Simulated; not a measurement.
Input file:

```yaml
crystal:
  periodic: [false, false, false]
  atoms:
    - {symbol: Co, position_ang: [0.028432, 0.000050, 0.338069]}
    - {symbol: C, position_ang: [-0.136442, 0.008423, -1.338444]}
    - {symbol: H, position_ang: [-0.059822, -0.959754, -1.917876]}
    - {symbol: H, position_ang: [0.023287, 0.856484, -1.899662]}
basis:
  gaussian: {orbitals: STO-3G}
total_charge: 1
correlation: {method: fic_mrcisd_q, electrons: outside_noble_gas, active_space: {window: {electrons: 4, orbitals: 5}, states: [{multiplicity: 1, weights: [0.5, 1, 1, 1]}, {multiplicity: 3, weights: [1]}]}}
```

```sh
$ dft run in.yaml --threads 1 --pin off --events-out ev --progress --plain --max-ram 2393MiB
```

The program prints:

```
350 factors; integrals over basis functions are off by at most 7.9e-8 eV
mean field evaluation 1: about -38193.5718 eV, gradient 7.8e1 eV
mean field evaluation 2: about -38193.6336 eV, gradient 7.8e1 eV
mean field evaluation 4: about -38200.3326 eV, gradient 6.0e1 eV
mean field evaluation 8: about -38214.6848 eV, gradient 3.0e0 eV
mean field evaluation 16: about -38216.3022 eV, gradient 2.0e0 eV
mean field evaluation 32: about -38216.4089 eV, gradient 2.5e-1 eV
mean field evaluation 64: about -38216.4353 eV, gradient 4.6e-2 eV
mean field evaluation 96: about -38216.2521 eV, gradient 1.6e-1 eV
mean field evaluation 128: about -38216.0748 eV, gradient 4.5e0 eV
mean field evaluation 160: about -38214.6556 eV, gradient 8.3e-1 eV
mean field -38216.43578100 eV, -1404.4281109211 hartree, gradient 4.0e-6 eV, S^2 0.000000; 14 other end points of the search recorded, 0 dependent functions left out; unrestricted orbitals would lower it
reference -38216.43578100 eV, -1404.4281109211 hartree; 17, 17 occupied and 8, 8 virtual orbitals, 350 factors
state -38220.54256017 eV, -1404.5790322721 hartree
state -38220.15484448 eV, -1404.5647839832 hartree
state -38220.05172574 eV, -1404.5609944395 hartree
state -38217.76863841 eV, -1404.4770925277 hartree
...
state -38220.54256017 eV, -1404.5790322721 hartree; corrected -38223.61971965 eV, -1404.6921157970 hartree
...
state -38220.15484448 eV, -1404.5647839832 hartree; corrected -38223.64230203 eV, -1404.6929456844 hartree
...
state -38220.05172574 eV, -1404.5609944395 hartree; corrected -38223.34853986 eV, -1404.6821501236 hartree
...
state -38217.76863841 eV, -1404.4770925277 hartree; corrected -38223.05702902 eV, -1404.6714372979 hartree
state -38220.67729508 eV, -1404.5839836887 hartree
...
state -38220.67729508 eV, -1404.5839836887 hartree; corrected -38223.77800944 eV, -1404.6979328395 hartree
state -38217.57163264 eV, -1404.4698526990 hartree
state -38217.57045405 eV, -1404.4698093868 hartree
state -38215.16289498 eV, -1404.3813332226 hartree
state -38214.93505520 eV, -1404.3729602652 hartree
...
state -38217.57163264 eV, -1404.4698526990 hartree; corrected -38227.03459794 eV, -1404.8176102596 hartree
...
state -38217.57045405 eV, -1404.4698093868 hartree; corrected -38222.04536334 eV, -1404.6342592698 hartree
...
state -38215.16289498 eV, -1404.3813332226 hartree; corrected -38220.16858061 eV, -1404.5652887769 hartree
...
state -38214.93505520 eV, -1404.3729602652 hartree; corrected -38218.98309089 eV, -1404.5217228329 hartree
state -38218.38028630 eV, -1404.4995701729 hartree
...
contracted CI cycle  25: correlation -2.89583657 eV, -0.1064200311 hartree, residual 4.53e-3 eV
contracted CI cycle  26: correlation -2.89583742 eV, -0.1064200623 hartree, residual 3.75e-3 eV
contracted CI cycle  27: correlation -2.89583805 eV, -0.1064200854 hartree, residual 3.18e-3 eV
contracted CI cycle  28: correlation -2.89583851 eV, -0.1064201022 hartree, residual 2.59e-3 eV
contracted CI cycle  29: correlation -2.89583880 eV, -0.1064201132 hartree, residual 2.04e-3 eV
contracted CI cycle  30: correlation -2.89583898 eV, -0.1064201197 hartree, residual 1.55e-3 eV
contracted CI cycle  31: correlation -2.89583909 eV, -0.1064201236 hartree, residual 1.29e-3 eV
contracted CI cycle  32: correlation -2.89583916 eV, -0.1064201263 hartree, residual 1.04e-3 eV
contracted CI cycle  33: correlation -2.89583921 eV, -0.1064201281 hartree, residual 7.72e-4 eV
contracted CI cycle  34: correlation -2.89583923 eV, -0.1064201289 hartree, residual 4.75e-4 eV
state -38218.38028630 eV, -1404.4995701729 hartree; corrected -38221.99370351 eV, -1404.6323608062 hartree
state -38220.54256017 eV, -1404.5790322721 hartree; corrected -38223.61971965 eV, -1404.6921157970 hartree
state -38220.15484448 eV, -1404.5647839832 hartree; corrected -38223.64230203 eV, -1404.6929456844 hartree
state -38220.05172574 eV, -1404.5609944395 hartree; corrected -38223.34853986 eV, -1404.6821501236 hartree
state -38217.76863841 eV, -1404.4770925277 hartree; corrected -38223.05702902 eV, -1404.6714372979 hartree
state -38220.67729508 eV, -1404.5839836887 hartree; corrected -38223.77800944 eV, -1404.6979328395 hartree
2 active orbitals were swapped for others, from the solution at -38216.62961590 eV, -1404.4352342223 hartree to that at -38218.84609963 eV, -1404.5166884969 hartree; typed "places" are swapped only where nearly empty or full, and so, without "given_window_search", are "orbital_numbers", "shells" and a window whose orbitals a file names under [Active]
1 active orbitals were swapped for others, from the solution at -38218.84609053 eV, -1404.5166881625 hartree to that at -38219.76031049 eV, -1404.5502851265 hartree; typed "places" are swapped only where nearly empty or full, and so, without "given_window_search", are "orbital_numbers", "shells" and a window whose orbitals a file names under [Active]
WARN: part of the search for orbitals was left unfinished (see `second_try_failure`), so a lower minimum may have been missed
WARN: the results are in doubt because the states' residual is 8.2e-1 eV, above 1.9e-3 eV
Total energy: -38223.47460893 eV, -1404.6867830764 hartree
In doubt: the states' residual is 8.2e-1 eV, above 1.9e-3 eV
```

The run gave no result to rely on (not converged).

Ran on 1 thread of Arm Neoverse V1, shared host: 22 s wall, 0.06 GiB peak host memory.
